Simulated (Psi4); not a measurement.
# C2H6O (SMILES CCO): B3LYP/6-31G(d) (Cartesian functions)

Aim: the vertical ionisation energy of C2H6O at B3LYP/6-31G* (Cartesian functions), from 2 runs. 

The results are computed with Psi4 1.11.

1 further run of the same task is left out (set aside as unsound or not needed).

### Step 1. Starting point

C2H6O has 9 atoms, charge 0, and is taken as a singlet. SMILES: `CCO`. The coordinates come from a PBE0-D4/def2-TZVP relaxation. This is one conformer, not always the lowest.

Bond lengths: C1–C2 1.513 Å, C2–O3 1.413 Å, C1–H4 1.093 Å, C1–H5 1.092 Å, C1–H6 1.095 Å, C2–H7 1.093 Å, C2–H8 1.099 Å, O3–H9 0.961 Å. Some angles: C1–C2–O3 112.9°, C1–C2–H7 110.3°, C1–C2–H8 110.2°, O3–C2–H7 105.5°, O3–C2–H8 110.8°, C2–C1–H4 110.8°, C2–C1–H5 110.6°, C2–C1–H6 111.1°, C2–O3–H9 108.2°, H7–C2–H8 107.0°.

### Step 2. A single-point energy at B3LYP/6-31G(d) (Cartesian functions)

Input file c2h6o.xyz:

```xyz
9
C2H6O
C     -0.536400     0.571600    -0.468400
C      0.307400    -0.600000    -0.015300
O      1.205500    -0.261400     1.021600
H     -1.182000     0.285400    -1.302900
H      0.097600     1.400900    -0.789000
H     -1.181600     0.928100     0.340800
H      0.932300    -0.956600    -0.837500
H     -0.337800    -1.437600     0.285600
H      0.695000     0.069600     1.765000
```

Input file job.py:

```python
import psi4

psi4.set_memory(1600000000)
psi4.set_num_threads(1)
psi4.set_output_file('run.log', False)

with open('c2h6o.xyz') as f:
    atoms = ''.join(f.readlines()[2:])
mol = psi4.geometry('0 1\n' + atoms + 'symmetry c1')

options = {'basis': '6-31G*', 'puream': False, 'e_convergence': 1e-09, 'd_convergence': 1e-08, 'scf_type': 'pk', 'dft_radial_points': 99, 'dft_spherical_points': 590}
psi4.set_options(options)

E, wfn = psi4.energy("b3lyp", return_wfn=True)
psi4.oeprop(wfn, "QUADRUPOLE", "MULLIKEN_CHARGES", "WIBERG_LOWDIN_INDICES", title="B3LYP")
print(f'b3lyp energy: {E:.10f} Eh')
```

On the command line:

```bash
python job.py
```

run.log, cut to the lines that bear on the results:

```text
[...]
  Running in c1 symmetry.
[...]
  Nuclear repulsion =   81.967640095839926
[...]
  Multiplicity = 1
[...]
  Nalpha       = 13
  Nbeta        = 13
[...]
    Number of basis functions: 57
[...]
   @RKS iter   1:  -154.77330080170324   -2.63746e-01   1.30491e-02 ADIIS/DIIS
[...]
   @RKS iter  11:  -155.03397613769729   -2.84217e-13   1.62209e-09 DIIS
[...]
    Orbital Energies [Eh]
    ---------------------
    Doubly Occupied:
       1A    -19.136253     2A    -10.225917     3A    -10.176039
       4A     -1.014211     5A     -0.746113     6A     -0.622351
       7A     -0.499009     8A     -0.450503     9A     -0.429631
      10A     -0.379312    11A     -0.368249    12A     -0.319463
      13A     -0.262633
[...]
  @RKS Final Energy:  -155.03397613769729
   => Energetics <=
    Nuclear Repulsion Energy =             81.9676400958399256
    One-Electron Energy =                -372.1249370915720647
    Two-Electron Energy =                 152.6858711182228205
    DFT Exchange-Correlation Energy =     -17.5625502601879404
    Empirical Dispersion Energy =           0.0000000000000000
    VV10 Nonlocal Energy =                  0.0000000000000000
    Total Energy =                       -155.0339761376972945
[...]
 Multipole Moments:
 ------------------------------------------------------------------------------------
     Multipole            Electronic (a.u.)      Nuclear  (a.u.)        Total (a.u.)
 ------------------------------------------------------------------------------------
 L = 1.  Multiply by 2.5417464519 to convert [e a0] to [Debye]
 Dipole X            :          2.1693390           -2.8109399           -0.6416009
 Dipole Y            :         -0.6812315            0.7876083            0.1063768
 Dipole Z            :          1.7606814           -1.7214091            0.0392723
 Magnitude           :                                                    0.6515443
 L = 2.  Multiply by 1.3450342976 to convert [e a0^2] to [Debye ang]
 Quadrupole XX       :        -74.2883363           57.9492376          -16.3390988
 Quadrupole XY       :         23.8911126          -23.5441685            0.3469441
[...]
  Mulliken Charges: (a.u.)
   Center  Symbol    Alpha    Beta     Spin     Total
       1     C     3.22975  3.22975  0.00000 -0.45950
       2     C     3.01099  3.01099  0.00000 -0.02198
       3     O     4.30493  4.30493  0.00000 -0.60985
       4     H     0.42808  0.42808  0.00000  0.14384
       5     H     0.42003  0.42003  0.00000  0.15994
       6     H     0.43223  0.43223  0.00000  0.13555
       7     H     0.42608  0.42608  0.00000  0.14784
       8     H     0.44075  0.44075  0.00000  0.11850
       9     H     0.30717  0.30717  0.00000  0.38567
   Total alpha = 13.00000, Total beta = 13.00000, Total charge = -0.00000
[...]
```

On the terminal:

```text
b3lyp energy: -155.0339761377 Eh
```

Wall time 13 s (1 thread of Intel Xeon Platinum 8223CL at 3.00GHz (Skylake/Cascade Lake), shared host); peak memory 1 GiB.

### Step 3. The doublet cation: energy and forces at UB3LYP/6-31G(d) (Cartesian functions)

Input file input.inp:

```
memory 1.6 GB

molecule {
  1 2
  C     -0.536400     0.571600    -0.468400
  C      0.307400    -0.600000    -0.015300
  O      1.205500    -0.261400     1.021600
  H     -1.182000     0.285400    -1.302900
  H      0.097600     1.400900    -0.789000
  H     -1.181600     0.928100     0.340800
  H      0.932300    -0.956600    -0.837500
  H     -0.337800    -1.437600     0.285600
  H      0.695000     0.069600     1.765000
  units angstrom
  symmetry c1
  no_reorient
  no_com
}

set {
  reference uks
  puream false
  e_convergence 1e-09
  d_convergence 1e-08
  scf_type pk
  dft_radial_points 99
  dft_spherical_points 590
  maxiter 100
}

result, w = gradient("b3lyp/6-31G*", return_wfn=True)
oeprop(w, "MAYER_INDICES", "DIPOLE", "MULLIKEN_CHARGES", title="B3LYP")
print_variables()
```

On the command line:

```bash
psi4 -i input.inp -o input.out -n 1
```

input.out, cut to the lines that bear on the results:

```text
[...]
  Running in c1 symmetry.
[...]
  Nuclear repulsion =   81.967640095839926
[...]
  Multiplicity = 2
[...]
  Nalpha       = 13
  Nbeta        = 12
[...]
    Number of basis functions: 57
[...]
   @UKS iter   1:  -154.51904608022869   -9.49116e-03   9.06816e-03 ADIIS/DIIS
[...]
   @UKS iter  15:  -154.65608110600832   -2.89901e-12   6.20098e-09 DIIS
[...]
   @S^2 Observed:                7.535834470E-01
[...]
  @UKS Final Energy:  -154.65608110600832
   => Energetics <=
    Nuclear Repulsion Energy =             81.9676400958399256
    One-Electron Energy =                -364.2363941509977394
    Two-Electron Energy =                 144.8594954009049047
    DFT Exchange-Correlation Energy =     -17.2468224517553779
    Empirical Dispersion Energy =           0.0000000000000000
    VV10 Nonlocal Energy =                  0.0000000000000000
    Total Energy =                       -154.6560811060083154
[...]
  -Total Gradient:
     Atom            X                  Y                   Z
    ------   -----------------  -----------------  -----------------
       1        0.025544421738    -0.029248750084    -0.009995644223
       2       -0.046271191172     0.009616322802     0.023424655466
       3        0.006848258233     0.016514563809     0.029364366974
       4       -0.001364667133     0.009138513148    -0.000232219292
       5       -0.006250265606     0.001729033523    -0.000229883873
       6        0.003081074155    -0.002121067104     0.001161262220
       7       -0.002888830686     0.003268396332    -0.003370599929
       8        0.010047945333     0.003776852431    -0.012424914949
       9        0.011249467567    -0.012672921262    -0.027696807057
[...]
 Multipole Moments:
 ------------------------------------------------------------------------------------
     Multipole            Electronic (a.u.)      Nuclear  (a.u.)        Total (a.u.)
 ------------------------------------------------------------------------------------
 L = 1.  Multiply by 2.5417464519 to convert [e a0] to [Debye]
 Dipole X            :        -13.6441150           13.7827175            0.1386025
 Dipole Y            :          3.4107573           -3.7261620           -0.3154047
 Dipole Z            :         -8.1636129            8.9433179            0.7797049
 Magnitude           :                                                    0.8524263
[...]
```

Run time: 31 s. Hardware: 1 thread of Intel Xeon Platinum 8223CL at 3.00GHz (Skylake/Cascade Lake), shared host; peak memory 1 GiB.

### Step 4. Summary of results

Level: B3LYP/6-31G* (Cartesian functions).

| quantity | value |
| --- | --- |
| singlet C2H6O: total energy | -155.03398 Eh |
| singlet C2H6O: dipole moment | 1.66 D |
| singlet C2H6O: HOMO energy | -7.15 eV |
| singlet C2H6O: LUMO energy | 2.12 eV |
| singlet C2H6O: HOMO–LUMO gap | 9.27 eV |
| doublet cation: total energy | -154.65608 Eh |
| doublet cation: HOMO energy (highest over α and β) | -16.17 eV |
| doublet cation: LUMO energy (lowest over α and β) | -13.35 eV |
| doublet cation: ⟨S²⟩ | 0.754 |
| doublet cation: largest force on an atom | 2.712 eV/Å |
| vertical ionisation energy (to the doublet cation) | 10.283 eV |

In words: Removing an electron at fixed nuclei costs 10.28 eV (992 kJ/mol). The negative HOMO energy of the first species, 7.15 eV, lies 3.14 eV below that difference. Mulliken charges (doublet cation) run from -0.51 on C1 to +0.50 on H9.
